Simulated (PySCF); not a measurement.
1,2,2-trimethylaziridine, C₅H₁₁N.
Numbering: `[CH3:1][N:2]1[CH2:3][C:4]1([CH3:5])[CH3:6]` (hydrogens: H7, H8, H9 on C1; H10, H11 on C3; H12, H13, H14 on C5; H15, H16, H17 on C6)

All values: CAM-B3LYP/def2-SVPD (PySCF, non-relativistic), on one gas-phase PBE0-D3(BJ)/def2-SVP geometry that isn't relaxed in the solvent. The solvent is an IEF-PCM continuum (cavity from Bondi-type radii × 1.2). The model holds no explicit solvent molecules, cavitation or dispersion.

```tsv
medium	total energy (Eh)	HOMO (eV)	LUMO (eV)	dipole (D)
gas phase	-251.549983	-7.823	1.333	1.269
acetone (ε = 20.49)	-251.554705	-7.903	1.488	1.872
```

Question: What is E(solvent) − E(gas) in acetone, in kJ/mol?

Answer: -251.554705 − (-251.549983) = -0.004722 Eh = -12.40 kJ/mol.

Question: Scale it by Onsager's factor (ε − 1)/(2ε + 1) to tetrahydrofuran (ε = 7.426), and compare with the calculation.

Answer: The factor goes from 0.464 to 0.405, a ratio of 0.873, which gives -10.82 kJ/mol. The calculation gives -10.43 kJ/mol (total energy -251.553955 Eh), so the scaled value is 3.8 % too large in size.

Question: Scale the changes of the other columns the same way. What are the values in tetrahydrofuran?

Answer: 
```tsv
quantity	scaled	computed	difference
HOMO (eV)	-7.893	-7.879	-0.014
LUMO (eV)	1.469	1.475	-0.006
dipole (D)	1.796	1.760	+0.036
```

Question: How does each lowering split into the polarisation term (half the interaction with the induced surface charges) and the distortion of the solute's density?

Answer: acetone: -14.72 + 2.32 kJ/mol, the distortion taking back 16 % of the polarisation term; tetrahydrofuran: -12.01 + 1.58 kJ/mol, the distortion taking back 13 % of the polarisation term.

Cost: about 60 s of CPU time on one thread; the machine was shared, so the figure is rough. This is the whole response run at CAM-B3LYP/def2-SVPD in tetrahydrofuran, SCF included.
